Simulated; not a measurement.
**Nudged elastic band run: AlClFH₃**

input.yaml

```yaml
crystal:
  periodic: [false, false, false]
  atoms:
    - { symbol: Al, position_ang: [-0.587498, 0.10665, -0.328905] }
    - { symbol: Cl, position_ang: [1.254323, 1.199449, -0.760337] }
    - { symbol: H, position_ang: [-0.915632, -1.047813, -1.359863] }
    - { symbol: H, position_ang: [-1.629451, 0.909668, 0.550183] }
    - { symbol: H, position_ang: [1.339677, -0.337356, 0.846502] }
    - { symbol: F, position_ang: [0.538581, -0.830498, 1.052421] }
basis:
  gaussian: { orbitals: "6-31G*" }
hamiltonian:
  xc: pbe0
  dispersion: d4
neb:
  order_check: false
  images: 7
  f_tol: 0.03
  max_iterations: 60
  final_atoms:
    - { symbol: Al, position_ang: [-0.77200434, -0.21718109, -0.06611128] }
    - { symbol: Cl, position_ang: [1.51377027, 1.03925558, -0.4992112] }
    - { symbol: H, position_ang: [-0.96760897, -0.98842132, -1.43698855] }
    - { symbol: H, position_ang: [-1.68018451, 0.96603329, 0.47024712] }
    - { symbol: H, position_ang: [1.69460258, 0.1748941, 0.4544056] }
    - { symbol: F, position_ang: [0.21142496, -0.97448057, 1.0776593] }
  initial_path:
    images:
      - { positions_ang: [[-0.587498, 0.10665, -0.328905], [1.254323, 1.199449, -0.760337], [-0.915632, -1.047813, -1.359863], [-1.629451, 0.909668, 0.550183], [1.339677, -0.337356, 0.846502], [0.538581, -0.830498, 1.052421]] }
      - { positions_ang: [[-0.61900808, 0.0759874, -0.30735035], [1.33685223, 1.18659037, -0.72112376], [-0.95452148, -1.03464026, -1.36024994], [-1.66325116, 0.893503, 0.52740868], [1.34144893, -0.2783216, 0.78485024], [0.55847956, -0.84301889, 1.07646613]] }
      - { positions_ang: [[-0.65051815, 0.04532479, -0.28579569], [1.41938146, 1.17373174, -0.68191051], [-0.99341096, -1.02146752, -1.36063689], [-1.69705133, 0.87733799, 0.50463437], [1.34322087, -0.21928721, 0.72319847], [0.57837811, -0.85553979, 1.10051126]] }
      - { positions_ang: [[-0.68202823, 0.01466219, -0.26424104], [1.5019107, 1.16087311, -0.64269727], [-1.03230044, -1.00829479, -1.36102383], [-1.73085149, 0.86117299, 0.48186005], [1.3449928, -0.16025281, 0.66154671], [0.59827667, -0.86806068, 1.12455638]] }
      - { positions_ang: [[-0.7135383, -0.01600042, -0.24268639], [1.58443993, 1.14801447, -0.60348403], [-1.07118992, -0.99512205, -1.36141077], [-1.76465165, 0.84500799, 0.45908574], [1.34676473, -0.10121842, 0.59989494], [0.61817522, -0.88058158, 1.14860151]] }
      - { positions_ang: [[-0.72815481, -0.06629558, -0.19854261], [1.56677251, 1.12082475, -0.57741582], [-1.04529468, -0.99344687, -1.38030522], [-1.74353487, 0.87526431, 0.46187608], [1.43372419, -0.03219029, 0.56352261], [0.51648766, -0.90405633, 1.13086596]] }
      - { positions_ang: [[-0.74277132, -0.11659075, -0.15439883], [1.5491051, 1.09363503, -0.55134761], [-1.01939945, -0.99177168, -1.39919966], [-1.72241808, 0.90552064, 0.46466643], [1.52068366, 0.03683784, 0.52715027], [0.41480009, -0.92753107, 1.11313041]] }
      - { positions_ang: [[-0.75738783, -0.16688592, -0.11025505], [1.53143769, 1.0664453, -0.52527941], [-0.99350421, -0.9900965, -1.4180941], [-1.70130129, 0.93577697, 0.46745677], [1.60764312, 0.10586597, 0.49077793], [0.31311252, -0.95100582, 1.09539485]] }
      - { positions_ang: [[-0.77200434, -0.21718109, -0.06611128], [1.51377027, 1.03925558, -0.4992112], [-0.96760897, -0.98842132, -1.43698855], [-1.68018451, 0.96603329, 0.47024712], [1.69460258, 0.1748941, 0.4544056], [0.21142496, -0.97448057, 1.0776593]] }
```

Run as:

```bash
$ dft run input.yaml --threads 1 --pin off --max-ram 2048MiB --backend cpu --events-out ev --progress --plain --runs-dir out
```

Output, in part (warnings, iteration lines, the closing report on the highest movable image, with atoms numbered from 0):

```
NEB end point (image 0): max|allowed force component| = 8.500e-3 eV/Å (the criterion of neb.relax_end_points is 1.000e-2)
NEB end point (image 8): max|allowed force component| = 1.478e-2 eV/Å (the criterion of neb.relax_end_points is 1.000e-2)
NEB iter   1: max|band force component| = 2.398e0 eV/Å  barrier→ = 0.9043 eV  barrier← = 0.7410 eV  Δτ_max = 0.1937 Å  (203 SCF iters)
NEB iter   2: max|band force component| = 1.536e0 eV/Å  barrier→ = 0.4158 eV  barrier← = 0.2526 eV  Δτ_max = 0.2000 Å  (184 SCF iters)
NEB iter   3: max|band force component| = 4.877e0 eV/Å  barrier→ = 1.1414 eV  barrier← = 0.9782 eV  Δτ_max = 0.0980 Å  (190 SCF iters)
NEB iter   4: max|band force component| = 3.290e0 eV/Å  barrier→ = 0.6061 eV  barrier← = 0.4429 eV  Δτ_max = 0.1370 Å  (170 SCF iters)
NEB iter   5: max|band force component| = 1.296e0 eV/Å  barrier→ = 0.2871 eV  barrier← = 0.1239 eV  Δτ_max = 0.0529 Å  (173 SCF iters)
NEB iter   6: max|band force component| = 4.439e-1 eV/Å  barrier→ = 0.2449 eV  barrier← = 0.0817 eV  CI = image 4  Δτ_max = 0.0324 Å  (164 SCF iters)
NEB iter   7: max|band force component| = 1.338e-1 eV/Å  barrier→ = 0.2462 eV  barrier← = 0.0830 eV  CI = image 4  Δτ_max = 0.0077 Å  (162 SCF iters)
NEB iter   8: max|band force component| = 2.566e-2 eV/Å  barrier→ = 0.2458 eV  barrier← = 0.0826 eV  CI = image 4  Δτ_max = 0.0000 Å  (305 SCF iters)
Total energy: -21875.99886078 eV, -803.9281300489 hartree
Atom 0 at    -0.656426    -0.090633    -0.151563 Å, force    -0.008824     0.010558    -0.018301 eV/Å
Atom 1 at     1.437787     1.033400    -0.518574 Å, force    -0.006325    -0.002337    -0.003274 eV/Å
Atom 2 at    -0.925112    -1.034154    -1.390198 Å, force    -0.001841     0.003712    -0.002544 eV/Å
Atom 3 at    -1.644069     0.936017     0.531835 Å, force    -0.000464     0.000578    -0.000973 eV/Å
Atom 4 at     1.318338    -0.013130     0.503624 Å, force     0.003517     0.005474    -0.000063 eV/Å
Atom 5 at     0.469481    -0.831401     1.024878 Å, force     0.013937    -0.017985     0.025155 eV/Å
Dipole moment:    -0.006546    -0.041423     0.040258 e Å
```

It converged. A vibrational analysis at the climbing image gives one clearly imaginary mode, 521i cm⁻¹: a first-order saddle point. The orbitals stay closed-shell, which can raise the energy where a bond breaks towards radicals; this wasn't checked here.

Final band (atoms are numbered from 1 in the order of the input):

| image | path coordinate (Å) | energy (kJ/mol) | H5–F6 (Å) | Cl2–H5 (Å) |
| --- | --- | --- | --- | --- |
| 0 | 0.00 | 0.0 | 0.96 | 2.23 |
| 1 | 0.17 | 1.5 | 0.98 | 2.01 |
| 2 | 0.34 | 7.3 | 1.02 | 1.81 |
| 3 | 0.51 | 17.7 | 1.12 | 1.63 |
| 4 | 0.69 | 23.7 | 1.29 | 1.47 |
| 5 | 0.83 | 21.1 | 1.46 | 1.38 |
| 6 | 0.98 | 17.7 | 1.63 | 1.33 |
| 7 | 1.12 | 16.1 | 1.80 | 1.31 |
| 8 | 1.27 | 15.7 | 1.98 | 1.30 |

Time of the run: 2.2 min on 1 thread of Intel(R) Xeon(R) Platinum 8259CL CPU @ 2.50GHz (Skylake/Cascade Lake), on a shared host, peak memory 0.18 GiB.
